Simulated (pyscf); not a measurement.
Elementary routes open to F⁻ + H₃C–CH₂–I in the gas phase (singlet surface):
A. HF + H₂C=CH₂ + I⁻ (C–H, C–I broken; F–H formed; syn elimination, with H and I leaving from the same side)
B. H₃C–CH₂–F + I⁻ (C–I broken; C–F formed)

PySCF, gas phase, ωB97X-D3(BJ)/def2-SVPD geometries.

Question: Rank the routes by free-energy barrier at 298 K, lowest first, for ωB97M-D3(BJ)/def2-TZVPD energies (ideal gas, 1 atm, RRHO with modes under 100 cm⁻¹ raised to 100, one conformer, R ln 2 for chiral ones without a mode under 150 cm⁻¹).

Answer: B (-40.4 kJ/mol), A (-7.6 kJ/mol)

Route B is the fastest of these, ahead of the next by 32.8 kJ/mol. The most stable products are those of B (ΔG = -203.5 kJ/mol), so kinetics and thermodynamics agree. At 1200 K B is still the fastest. A: On the reactant side the descent ends in a bound adduct (not fully relaxed), 75.0 kJ/mol under the separated species and 64.0 kJ/mol under the saddle at ωB97X-D3(BJ)/def2-TZVPD. On the product side the descent ends in a bound adduct (not fully relaxed), 82.0 kJ/mol under the separated species and 179.9 kJ/mol under the saddle at ωB97X-D3(BJ)/def2-TZVPD. B: On the reactant side the descent ends in a bound adduct, 73.7 kJ/mol under the separated species and 12.6 kJ/mol under the saddle at ωB97X-D3(BJ)/def2-TZVPD. On the product side the descent ends in a complex, 18.3 kJ/mol under the separated species and 153.5 kJ/mol under the saddle at ωB97X-D3(BJ)/def2-TZVPD. Only these routes are compared, and anti elimination, usually easier than syn, is not among them; each barrier is that of the saddle found, and lower ones may exist. Elements past Kr carry the def2 core potentials, without spin-orbit coupling.
